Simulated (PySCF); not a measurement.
Isomers of C3H7F, one conformer each; single-point electronic energies without zero-point terms and without any empirical dispersion term.

All values: wB97X-D/pcSseg-2 (PySCF, non-relativistic), each on one gas-phase PBE0-D3(BJ)/def2-TZVP geometry that isn't relaxed in the solvent. The solvent is an IEF-PCM continuum (cavity from Bondi-type radii × 1.2). Specific hydrogen bonds and non-electrostatic terms are outside this model.

```json
{"isomer": "`C(C)(C)F`", "relative energy, gas (kcal/mol)": "0.0", "dipole (D)": "1.98"}
{"isomer": "`CCCF`", "relative energy, gas (kcal/mol)": "4.2", "dipole (D)": "1.99"}
```

**Question.** How do the relative energies look in chloroform (ε = 4.711)?

**Answer.** 
| isomer | relative energy, solvent (kcal/mol) | E(solvent) − E(gas) (kcal/mol) | dipole in solvent (D) |
| --- | --- | --- | --- |
| `C(C)(C)F` | 0.0 | -2.2 | 2.35 |
| `CCCF` | 4.3 | -2.1 | 2.29 |

The order is unchanged. Conformers: `[CH3:1][CH2:2][CH2:3][F:4]` with C1–C2–C3–F4 -179°. The gains span 0.1 kcal/mol, the gas-phase energies 4.2 kcal/mol.

Cost: 4 timed runs behind this (wB97X-D/pcSseg-2 NMR shielding; inputs of 11 atoms) took 16 to 27 s of wall time each, on one thread of Arm Neoverse V1 or Intel Xeon 6975P-C. The hosts were shared with other jobs.
